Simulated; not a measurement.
Reaction (hydrogenolysis of a C–O bond): `BCO` + H₂ → `BC` + H₂O

Gas-phase electronic energies from the program, PBE0-D4/def2-TZVP geometries. CCSD(T)/CBS is the MP2 limit (def2-TZVPP, def2-QZVPP) plus CCSD(T) − MP2 in def2-TZVPP, frozen cores. This one scheme is used for every species. Functionals use def2-TZVPP. B3LYP here is the variant with VWN-RPA as its local correlation; programs differ in this. HSE06 is defined as in plane-wave codes. Each species was taken in one conformer, which may not be the lowest. Close contacts that the SMILES don't draw, and that count in the energies: O···B 1.68 Å in `BCO`.

```json
{"level": "LDA (SPW92)", "ΔE (kJ/mol)": "-91.9", "difference from CCSD(T)/CBS": "32.4"}
{"level": "PBE-D4", "ΔE (kJ/mol)": "-104.9", "difference from CCSD(T)/CBS": "19.4"}
{"level": "revPBE-D4", "ΔE (kJ/mol)": "-103.7", "difference from CCSD(T)/CBS": "20.6"}
{"level": "BLYP-D4", "ΔE (kJ/mol)": "-111.9", "difference from CCSD(T)/CBS": "12.4"}
{"level": "r2SCAN-D4", "ΔE (kJ/mol)": "-112.1", "difference from CCSD(T)/CBS": "12.2"}
{"level": "B97M-V", "ΔE (kJ/mol)": "-122.6", "difference from CCSD(T)/CBS": "1.7"}
{"level": "B3LYP-D4", "ΔE (kJ/mol)": "-121.1", "difference from CCSD(T)/CBS": "3.2"}
{"level": "r2SCANh-D4", "ΔE (kJ/mol)": "-115.7", "difference from CCSD(T)/CBS": "8.6"}
{"level": "r2SCAN0-D4", "ΔE (kJ/mol)": "-120.8", "difference from CCSD(T)/CBS": "3.5"}
{"level": "HSE06-D4", "ΔE (kJ/mol)": "-116.9", "difference from CCSD(T)/CBS": "7.4"}
{"level": "BHLYP-D4", "ΔE (kJ/mol)": "-133.4", "difference from CCSD(T)/CBS": "-9.1"}
{"level": "CAM-B3LYP-D4", "ΔE (kJ/mol)": "-120.3", "difference from CCSD(T)/CBS": "4.0"}
{"level": "ωB97X-V", "ΔE (kJ/mol)": "-115.9", "difference from CCSD(T)/CBS": "8.4"}
{"level": "ωB97M-V", "ΔE (kJ/mol)": "-115.9", "difference from CCSD(T)/CBS": "8.4"}
{"level": "B2PLYP", "ΔE (kJ/mol)": "-122.8", "difference from CCSD(T)/CBS": "1.5"}
{"level": "PBE-QIDH", "ΔE (kJ/mol)": "-122.1", "difference from CCSD(T)/CBS": "2.2"}
{"level": "PBE", "ΔE (kJ/mol)": "-107.5", "difference from CCSD(T)/CBS": "16.8"}
{"level": "revPBE", "ΔE (kJ/mol)": "-113.3", "difference from CCSD(T)/CBS": "11.0"}
{"level": "BLYP", "ΔE (kJ/mol)": "-117.8", "difference from CCSD(T)/CBS": "6.5"}
{"level": "r2SCAN", "ΔE (kJ/mol)": "-112.7", "difference from CCSD(T)/CBS": "11.6"}
{"level": "PBE0", "ΔE (kJ/mol)": "-119.1", "difference from CCSD(T)/CBS": "5.2"}
{"level": "r2SCAN0", "ΔE (kJ/mol)": "-121.5", "difference from CCSD(T)/CBS": "2.8"}
{"level": "HSE06", "ΔE (kJ/mol)": "-118.8", "difference from CCSD(T)/CBS": "5.5"}
{"level": "BHLYP", "ΔE (kJ/mol)": "-136.2", "difference from CCSD(T)/CBS": "-11.9"}
{"level": "LC-ωPBE", "ΔE (kJ/mol)": "-117.4", "difference from CCSD(T)/CBS": "6.9"}
{"level": "HF/def2-SVP", "ΔE (kJ/mol)": "-150.4", "difference from CCSD(T)/CBS": "-26.1"}
{"level": "MP2/def2-SVP", "ΔE (kJ/mol)": "-105.4", "difference from CCSD(T)/CBS": "18.9"}
{"level": "CCSD/def2-SVP", "ΔE (kJ/mol)": "-112.3", "difference from CCSD(T)/CBS": "12.0"}
{"level": "CCSD(T)/def2-SVP", "ΔE (kJ/mol)": "-104.5", "difference from CCSD(T)/CBS": "19.8"}
{"level": "HF/def2-TZVPP", "ΔE (kJ/mol)": "-158.3", "difference from CCSD(T)/CBS": "-34.0"}
{"level": "MP2/def2-TZVPP", "ΔE (kJ/mol)": "-118.2", "difference from CCSD(T)/CBS": "6.1"}
{"level": "SCS-MP2/def2-TZVPP", "ΔE (kJ/mol)": "-120.5", "difference from CCSD(T)/CBS": "3.8"}
{"level": "CCSD/def2-TZVPP", "ΔE (kJ/mol)": "-126.7", "difference from CCSD(T)/CBS": "-2.4"}
{"level": "CCSD(T)/def2-TZVPP", "ΔE (kJ/mol)": "-118.3", "difference from CCSD(T)/CBS": "6.0"}
{"level": "HF/def2-QZVPP", "ΔE (kJ/mol)": "-159.6", "difference from CCSD(T)/CBS": "-35.3"}
{"level": "MP2/def2-QZVPP", "ΔE (kJ/mol)": "-122.1", "difference from CCSD(T)/CBS": "2.2"}
{"level": "SCS-MP2/def2-QZVPP", "ΔE (kJ/mol)": "-124.5", "difference from CCSD(T)/CBS": "-0.2"}
{"level": "HF/CBS(def2)", "ΔE (kJ/mol)": "-159.8", "difference from CCSD(T)/CBS": "-35.5"}
{"level": "MP2/CBS(def2)", "ΔE (kJ/mol)": "-124.2", "difference from CCSD(T)/CBS": "0.1"}
{"level": "CCSD/CBS(def2)", "ΔE (kJ/mol)": "-132.6", "difference from CCSD(T)/CBS": "-8.3"}
{"level": "CCSD(T)/CBS", "ΔE (kJ/mol)": "-124.3", "difference from CCSD(T)/CBS": "0"}
```

Largest T1 diagnostic among the species: 0.012.

From BLYP to BHLYP (50 % exact exchange), in def2-TZVPP and without D4, ΔE moves by −18.3 kJ/mol. Leaving LDA and LC-ωPBE aside and taking each functional with its dispersion term where it has one, the values spread over 29.7 kJ/mol, from BHLYP-D4 to revPBE-D4. LDA lies +15.6 kJ/mol from PBE without D4.

CCSD(T)/CBS has its own doubt, a few kJ/mol and more with outer-core shells, so smaller differences from it don't rank the levels.

Wall-clock times of runs on species here (2 to 8 atoms): CCSD(T)/def2-SVP single point (4 runs), 0.1 to 1.1 s each on 2 threads; BHLYP-D4/def2-TZVPP single point (4 runs), 0.1 to 1.7 s each on 2 threads; r2SCAN-D4/def2-TZVPP single point (4 runs), 0.2 to 2.8 s each on 2 threads; CCSD(T)/def2-QZVPP single point (3 runs), 0.15 to 6.5 s each on 2 threads, plus one NVIDIA H100 GPU for one of the runs; wB97M-V/def2-TZVPP single point (4 runs), 0.15 to 6.5 s each on 2 threads; PBE0-D4/def2-TZVP vibrational analysis (4 runs), 0.15 to 49 s each on 2 threads. The processor was Arm Neoverse V2 (where recorded). Some hosts and some GPUs were shared, and the program was a development build.
